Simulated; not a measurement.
1,1-elimination

Start structure (SiNH5, singlet), relaxed at PBE0-D4/def2-TZVP:

| atom | x (Å) | y (Å) | z (Å) |
| --- | --- | --- | --- |
| Si1 | -0.4418 | -0.0815 | 0.4824 |
| N2 | 0.7756 | 0.2697 | -0.6808 |
| H3 | -1.3354 | -1.2366 | 0.1665 |
| H4 | -1.3046 | 1.1205 | 0.6169 |
| H5 | 0.2324 | -0.3846 | 1.7713 |
| H6 | 0.5156 | 0.6679 | -1.5687 |
| H7 | 1.5580 | -0.3556 | -0.7876 |

The step: SiNH₅ ([NH2][SiH3]) → SiH₂ + NH₃ (still joined by a long Si–N bond); bonds formed: N2–H3; bonds broken: Si1–H3; bonds weakened to dative contacts: Si1–N2. Program: an electronic-structure code. Basis: def2-TZVPP and def2-QZVPP. Cores are frozen in the correlated methods. Extrapolation: Hartree–Fock as exp(−7.88 √X), correlation as X^−2.97. Energies below are by CCSD(T) at an estimated basis limit (MP2 extrapolated from triple and quadruple zeta, plus CCSD(T) − MP2 in triple zeta).

Problem. What are the electronic barrier and the energy of the step, from the start structure to the end structure? (An estimate is asked for; the value comes from the calculation.)

Solution. By the calculation: Barrier 3.267 eV; step energy 1.610 eV (uphill); reverse barrier, their difference, 1.657 eV. Barrier and step energy count from the start structure, the reverse barrier from the end structure.

The saddle point: One imaginary mode of 1592i cm⁻¹.
| pair | start (Å) | saddle (Å) | end (Å) |
| --- | --- | --- | --- |
| N2–H3 | 2.73 | 1.36 | 1.01 |
| Si1–N2 | 1.72 | 1.89 | 2.04 |
| Si1–H3 | 1.49 | 1.62 | 2.57 |

Zero-point energy (harmonic, PBE0-D4): ZPE is 1.368 eV at the start and 1.286 eV at the saddle, so the barrier goes from 3.267 to 3.185 eV.

First-order rate constant out of the start structure at 298 K by transition-state theory, with harmonic vibrational free energies alone and no tunnelling: ΔA‡ = 3.196 eV, so k = (kB T/h) exp(−ΔA‡/kB T) ≈ 10^-41 s⁻¹ (an order of magnitude at best: rotation, the number of equivalent paths and anharmonicity are left out).

The T1 diagnostic stays at or below 0.014. The restricted Hartree–Fock reference is unstable towards an unrestricted one at one or more of these structures.

Losses and insertions of silylenes and their heavier kin drive the gas-phase chemistry of silicon and germanium vapour deposition.

Labels in which every atom is bracketed show which atoms are joined, not bond orders.

For scale, one of the runs: CCSD(T)/def2-TZVPP, 143 basis functions, launched by `dft run in.yaml --threads 2 --pin off --events-out ev --progress --plain --max-ram 4352MiB`. Time: 6.5 s of wall clock on 2 CPU threads of an Arm Neoverse V2; the host was shared. Peak host memory: 0.79 GiB.
